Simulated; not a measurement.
This script for a rigid scan of one bond length of C2H5FS, SMILES CSCF with the Python package of the program (0.2.0) holds a mistake.

`c2h5fs.py`
```python
"""Stretching a bond of C2H5FS, the rest held rigid."""

from dataclasses import dataclass

import dft
import numpy as np


@dataclass(frozen=True)
class Settings:
    basis: str = "def2-SVP"
    functional: str = "HF"
    smearing: str = "fermi_dirac"
    sigma: float = 0.1


opts = Settings()

geometry = (
    dft.Crystal.molecule()
    .atom("C", (-0.5438, 1.0043, 0.6378))
    .atom("S", (-0.0593, 0.6381, -1.0515))
    .atom("C", (0.5052, -1.0316, -0.7466))
    .atom("F", (1.4493, -1.0234, 0.3327))
    .atom("H", (-1.3389, 0.3251, 0.9553))
    .atom("H", (0.2591, 1.0705, 1.31))
    .atom("H", (-1.0144, 2.0483, 0.6304))
    .atom("H", (1.1256, -1.3904, -1.6069))
    .atom("H", (-0.2944, -1.6873, -0.4784))
)

symbols = [site.symbol for site in geometry.cartesian_sites]
start = np.array([site.position_ang for site in geometry.cartesian_sites])
axis = (start[6] - start[0]) / np.linalg.norm(start[6] - start[0])
moving = [6]
lengths, energies = [0.97, 1.05, 1.15, 1.26, 1.43, 1.72, 2.06, 2.52], []
for length in lengths:
    xyz = start.copy()
    xyz[moving] += (length - np.linalg.norm(start[6] - start[0])) * axis
    point = dft.Crystal.molecule()
    for symbol, place in zip(symbols, xyz):
        point = point.atom(symbol, place.tolist())
    model = (
        point.calculation()
        .basis(gaussian=opts.basis)
        .functional(opts.functional)
        .occupations(opts.smearing, width=opts.sigma)
        .spin("collinear")
    )
    r = model.run(threads=1, pin="off").report
    energies.append(r["free_energy_ev"])
    print(f"r = {length:6.3f} A  E = {energies[-1]:.5f} eV  <S^2> = {abs(r['mean_field']['state']['spin_squared']):.3f}")

print("energy above the lowest point (eV):", [round(e - min(energies), 3) for e in energies])
```

Output of `python c2h5fs.py`:
```text
Traceback (most recent call last):
  File "c2h5fs.py", line 50, in <module>
    r = model.run(threads=1, pin="off").report
        ~~~~~~~~~^^^^^^^^^^^^^^^^^^^^^^
  ...
dft.RefusalError: invalid value for `basis.gaussian`: such a run doesn't read scf.occupations; remove what it names
```
(Library frames cut from the traceback.)

What is wrong, and how is it mended?

The fault: in this program a Gaussian-basis run takes no smearing. The change:

```diff
--- before
+++ after
@@ -12,4 +12,2 @@
     functional: str = "HF"
-    smearing: str = "fermi_dirac"
-    sigma: float = 0.1
 
@@ -46,3 +44,2 @@
         .functional(opts.functional)
-        .occupations(opts.smearing, width=opts.sigma)
         .spin("collinear")
```

After the fix:

```console
$ python c2h5fs.py
r =  0.970 A  E = -15655.03396 eV  <S^2> = 0.000
r =  1.050 A  E = -15655.34048 eV  <S^2> = 0.000
r =  1.150 A  E = -15655.32080 eV  <S^2> = 0.000
r =  1.260 A  E = -15654.99900 eV  <S^2> = 0.000
r =  1.430 A  E = -15654.21340 eV  <S^2> = 0.000
r =  1.720 A  E = -15652.72963 eV  <S^2> = 0.205
r =  2.060 A  E = -15651.92882 eV  <S^2> = 0.720
r =  2.520 A  E = -15651.64819 eV  <S^2> = 0.935
energy above the lowest point (eV): [0.307, 0.0, 0.02, 0.341, 1.127, 2.611, 3.412, 3.692]
```

Caveats:
- Total energies depend on the basis set; only differences at equal settings carry meaning.
- The rest of the molecule is held rigid at a force-field or estimated start geometry, and the basis set is modest; single-reference methods fail as a bond breaks.
- The expectation value of S² is noticeably off S(S+1) in at least one run, so that state is spin-contaminated.
- Hartree-Fock leaves correlation out, so bond, atomisation and ionisation energies come out well too low.
- Run time: 14 s on 1 thread of Arm Neoverse V1 (shared host), peak memory 0.25 GiB.
